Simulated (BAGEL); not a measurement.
# triplet CH3NO at 4 levels

Wanted: a comparison of 4 runs (ROHF/6-31G*, UHF/6-31G*, ROHF/def2-TZVP, UHF/def2-TZVP) of triplet CH3NO. 

The calculation is run with BAGEL 1.2.2.

**1. The system as given**

CH3NO has 6 atoms, charge 0, and is taken as a triplet. As SMILES of the parent species, `CN=O`. The shape is that of a GFN2-xTB optimisation. That shape belongs to the parent species and isn't relaxed for this state.

Bond lengths: C1–N2 1.438 Å, N2–O3 1.210 Å, C1–H4 1.091 Å, C1–H5 1.091 Å, C1–H6 1.094 Å. Angles: C1–N2–O3 117.1°, N2–C1–H4 106.6°, N2–C1–H5 106.6°, N2–C1–H6 114.1°, H4–C1–H5 106.8°, H4–C1–H6 111.2°, H5–C1–H6 111.2°.

**2. A single-point energy at ROHF/6-31G(d) (density fitting with qzvpp-jkfit, spherical functions) (run 1)**

File input.json:

```json
{ "bagel" : [

{
  "title" : "molecule",
  "basis" : "6-31gs.json",
  "df_basis" : "qzvpp-jkfit",
  "angstrom" : "true",
  "geometry" : [
    { "atom" : "C", "xyz" : [      -0.168550,       0.293000,      -0.254030 ] },
    { "atom" : "N", "xyz" : [      -0.089250,      -0.906900,       0.535100 ] },
    { "atom" : "O", "xyz" : [       0.956690,      -1.125080,       1.103810 ] },
    { "atom" : "H", "xyz" : [      -0.432900,      -0.016600,      -1.266350 ] },
    { "atom" : "H", "xyz" : [      -1.013570,       0.865160,       0.131860 ] },
    { "atom" : "H", "xyz" : [       0.747570,       0.890420,      -0.250410 ] }
  ]
},

{ "title" : "rohf", "nopen" : 2 },

{ "title" : "print", "file" : "orbitals.molden", "orbitals" : "true" }

]}
```

The basis set 6-31G* is read from a file made from the Basis Set Exchange's data (not shown).

Launch:

```sh
$ BAGEL_NUM_THREADS=1 BAGEL input.json > input.out
```

The program printed:

```text
* using 1 threads per process

  ===============================================================
  ===============================================================

  *** Geometry ***

  { "atom" : "C", "xyz" : [     -0.318513,      0.553690,     -0.480047 ] },
  { "atom" : "N", "xyz" : [     -0.168658,     -1.713793,      1.011192 ] },
  { "atom" : "O", "xyz" : [      1.807882,     -2.126093,      2.085899 ] },
  { "atom" : "H", "xyz" : [     -0.818062,     -0.031369,     -2.393055 ] },
  { "atom" : "H", "xyz" : [     -1.915370,      1.634915,      0.249179 ] },
  { "atom" : "H", "xyz" : [      1.412703,      1.682650,     -0.473206 ] },

  Number of auxiliary basis functions:      283

  Since a DF basis is specified, we compute 2- and 3-index integrals:
    o Being stored without compression. Storage requirement is 0.005 GB

  Number of basis functions:       48
  Number of electrons      :       24

    * METHOD: MOLECULE                             0.05

  *** Open-shell HF ***

  === Nuclear Repulsion ===
    70.7372891839

      * DIIS with orbital gradients will be used.

  === ROHF iteration (6-31gs.json) ===
      0       -168.69898380          0.03846768           0.01
      1       -168.76790201          0.02597886           0.01
      2       -168.77879491          0.02161739           0.01
      3       -168.80065312          0.00309881           0.01
      4       -168.80166281          0.00161016           0.02
      5       -168.80252987          0.00136542           0.02
      6       -168.80372774          0.00114227           0.02
      7       -168.80492151          0.00063763           0.02
      8       -168.80566660          0.00032956           0.02
      9       -168.80592283          0.00022027           0.02
     10       -168.80588307          0.00010833           0.02
     11       -168.80610138          0.00007175           0.02
     12       -168.80602493          0.00002727           0.02
     13       -168.80603960          0.00000942           0.02
     14       -168.80605523          0.00000354           0.02
     15       -168.80605313          0.00000186           0.02
     16       -168.80605255          0.00000094           0.02
     17       -168.80605281          0.00000044           0.02
     18       -168.80605268          0.00000022           0.02
     19       -168.80605258          0.00000009           0.02
     20       -168.80605256          0.00000003           0.02
     21       -168.80605253          0.00000001           0.01
     22       -168.80605253          0.00000001           0.01
    * SCF iteration converged.

    * S^2 (ROHF) is 2.0000

    * Permanent dipole moment:
           (    0.218063,    -0.748634,     0.561843) a.u.

    * METHOD: ROHF                                 0.39

    * METHOD: PRINT                                0.00

  ===============================================================
```

It took 0.6 s on 1 thread of Arm Neoverse V2, shared host.

**3. A single-point energy at UHF/6-31G(d) (density fitting with qzvpp-jkfit, spherical functions) (run 2)**

File calc.json:

```json
{ "bagel": [

{
  "title": "molecule",
  "basis": "6-31gs.json",
  "df_basis": "qzvpp-jkfit",
  "angstrom": true,
  "geometry": [
    { "atom": "C", "xyz": [      -0.168550,       0.293000,      -0.254030 ] },
    { "atom": "N", "xyz": [      -0.089250,      -0.906900,       0.535100 ] },
    { "atom": "O", "xyz": [       0.956690,      -1.125080,       1.103810 ] },
    { "atom": "H", "xyz": [      -0.432900,      -0.016600,      -1.266350 ] },
    { "atom": "H", "xyz": [      -1.013570,       0.865160,       0.131860 ] },
    { "atom": "H", "xyz": [       0.747570,       0.890420,      -0.250410 ] }
  ]
},

{ "title": "uhf", "nopen": 2 },

{ "title": "print", "file": "orbitals.molden", "orbitals": true }

]}
```

The basis set 6-31G* is read from a file made from the Basis Set Exchange's data (not shown).

Launch:

```sh
$ BAGEL_NUM_THREADS=1 BAGEL calc.json > calc.out
```

The program printed:

```text
* using 1 threads per process

  ===============================================================
  ===============================================================

  *** Geometry ***

  { "atom" : "C", "xyz" : [     -0.318513,      0.553690,     -0.480047 ] },
  { "atom" : "N", "xyz" : [     -0.168658,     -1.713793,      1.011192 ] },
  { "atom" : "O", "xyz" : [      1.807882,     -2.126093,      2.085899 ] },
  { "atom" : "H", "xyz" : [     -0.818062,     -0.031369,     -2.393055 ] },
  { "atom" : "H", "xyz" : [     -1.915370,      1.634915,      0.249179 ] },
  { "atom" : "H", "xyz" : [      1.412703,      1.682650,     -0.473206 ] },

  Number of auxiliary basis functions:      283

  Since a DF basis is specified, we compute 2- and 3-index integrals:
    o Being stored without compression. Storage requirement is 0.005 GB

  Number of basis functions:       48
  Number of electrons      :       24

    * METHOD: MOLECULE                             0.05

  *** Open-shell HF ***

  === Nuclear Repulsion ===
    70.7372891839

      * DIIS with orbital gradients will be used.

  === UHF iteration (6-31gs.json) ===
      0       -168.69898380          0.03846768           0.01
      1       -168.78166532          0.02498272           0.01
      2       -168.79842436          0.01910492           0.01
      3       -168.81550191          0.00277790           0.01
      4       -168.81715212          0.00156176           0.01
      5       -168.81804690          0.00122400           0.02
      6       -168.81913039          0.00084847           0.02
      7       -168.81979425          0.00051043           0.02
      8       -168.82005486          0.00026283           0.02
      9       -168.82010578          0.00013337           0.01
     10       -168.82011992          0.00007328           0.02
     11       -168.82011994          0.00005018           0.02
     12       -168.82012123          0.00001664           0.01
     13       -168.82012139          0.00001008           0.01
     14       -168.82012143          0.00000373           0.02
     15       -168.82012143          0.00000190           0.02
     16       -168.82012144          0.00000104           0.01
     17       -168.82012144          0.00000055           0.01
     18       -168.82012144          0.00000031           0.02
     19       -168.82012144          0.00000019           0.02
     20       -168.82012144          0.00000010           0.02
     21       -168.82012144          0.00000004           0.01
     22       -168.82012144          0.00000003           0.01
     23       -168.82012144          0.00000001           0.01
     24       -168.82012144          0.00000001           0.01
    * SCF iteration converged.

    * S^2 (UHF) is 2.0257

    * Permanent dipole moment:
           (    0.231449,    -0.742262,     0.563343) a.u.

    * METHOD: UHF                                  0.42

    * METHOD: PRINT                                0.00

  ===============================================================
```

Wall time 0.62 s (1 thread of Arm Neoverse V2, shared host).

Run 3 isn't shown in full; the table further down has it.

**4. The energy at UHF/def2-TZVP (density fitting with qzvpp-jkfit) (run 4)**

Edit input.json of step 2 so:

```diff
@@ -4,5 +4,5 @@
   "title" : "molecule",
-  "basis" : "6-31gs.json",
+  "basis" : "def2-tzvp.json",
   "df_basis" : "qzvpp-jkfit",
-  "angstrom" : "true",
+  "angstrom" : true,
   "geometry" : [
@@ -17,5 +17,12 @@
 
-{ "title" : "rohf", "nopen" : 2 },
+{
+  "title" : "uhf",
+  "nopen" : 2
+},
 
-{ "title" : "print", "file" : "orbitals.molden", "orbitals" : "true" }
+{
+  "title" : "print",
+  "file" : "orbitals.molden",
+  "orbitals" : true
+}
```

The basis set def2-TZVP is read from a file made from the Basis Set Exchange's data (not shown).

Launch:

```sh
$ BAGEL_NUM_THREADS=1 BAGEL input.json > input.out
```

The program printed:

```text
* using 1 threads per process

  ===============================================================
  ===============================================================

  *** Geometry ***

  { "atom" : "C", "xyz" : [     -0.318513,      0.553690,     -0.480047 ] },
  { "atom" : "N", "xyz" : [     -0.168658,     -1.713793,      1.011192 ] },
  { "atom" : "O", "xyz" : [      1.807882,     -2.126093,      2.085899 ] },
  { "atom" : "H", "xyz" : [     -0.818062,     -0.031369,     -2.393055 ] },
  { "atom" : "H", "xyz" : [     -1.915370,      1.634915,      0.249179 ] },
  { "atom" : "H", "xyz" : [      1.412703,      1.682650,     -0.473206 ] },

  Number of auxiliary basis functions:      283

  Since a DF basis is specified, we compute 2- and 3-index integrals:
    o Being stored without compression. Storage requirement is 0.028 GB

  Number of basis functions:      111
  Number of electrons      :       24

    * METHOD: MOLECULE                             0.10

  *** Open-shell HF ***

  === Nuclear Repulsion ===
    70.7372891839

      * DIIS with orbital gradients will be used.

  === UHF iteration (def2-tzvp.json) ===
      0       -168.72572387          0.03287186           0.04
      1       -168.82866362          0.02255889           0.05
      2       -168.85229860          0.01825221           0.05
      3       -168.88774259          0.00199296           0.05
      4       -168.88965062          0.00109037           0.05
      5       -168.89074929          0.00084032           0.05
      6       -168.89192665          0.00063138           0.05
      7       -168.89299541          0.00036146           0.05
      8       -168.89338103          0.00014972           0.05
      9       -168.89343157          0.00010662           0.05
     10       -168.89343396          0.00004946           0.05
     11       -168.89343877          0.00002324           0.05
     12       -168.89343907          0.00000854           0.05
     13       -168.89343917          0.00000354           0.05
     14       -168.89343919          0.00000155           0.05
     15       -168.89343919          0.00000074           0.05
     16       -168.89343919          0.00000036           0.05
     17       -168.89343919          0.00000017           0.05
     18       -168.89343919          0.00000011           0.05
     19       -168.89343919          0.00000007           0.05
     20       -168.89343919          0.00000005           0.05
     21       -168.89343919          0.00000004           0.05
     22       -168.89343919          0.00000003           0.05
     23       -168.89343919          0.00000001           0.05
     24       -168.89343919          0.00000001           0.05
    * SCF iteration converged.

    * S^2 (UHF) is 2.0332

    * Permanent dipole moment:
           (    0.231050,    -0.732176,     0.556811) a.u.

    * METHOD: UHF                                  1.30

    * METHOD: PRINT                                0.02

  ===============================================================
```

Run time: 1.6 s. Hardware: 1 thread of Arm Neoverse V2, shared host.

**5. Overview of the runs**

| run | level | energy (Eh) | dipole moment (D) | ⟨S²⟩ | wall time |
| --- | --- | --- | --- | --- | --- |
| 1 | ROHF/6-31G* (density fitting with qzvpp-jkfit, spherical functions) | -168.806053 | 2.44 | 2.000 | 0.6 s |
| 2 | UHF/6-31G* (density fitting with qzvpp-jkfit, spherical functions) | -168.820121 | 2.44 | 2.026 | 0.62 s |
| 3 | ROHF/def2-TZVP (density fitting with qzvpp-jkfit) | -168.877630 | 2.39 | 2.000 | 1.6 s |
| 4 | UHF/def2-TZVP (density fitting with qzvpp-jkfit) | -168.893439 | 2.41 | 2.033 | 1.6 s |

**6. Results**

| quantity | value |
| --- | --- |
| run 4: total energy | -168.89344 Eh |
| run 4: dipole moment | 2.41 D |
| run 4: ⟨S²⟩ | 2.033 |

What this shows: The dipole moment (its size) runs from 2.39 D (ROHF/def2-TZVP) to 2.44 D (ROHF/6-31G*). All runs together took 4.4 s, the longest 1.6 s.
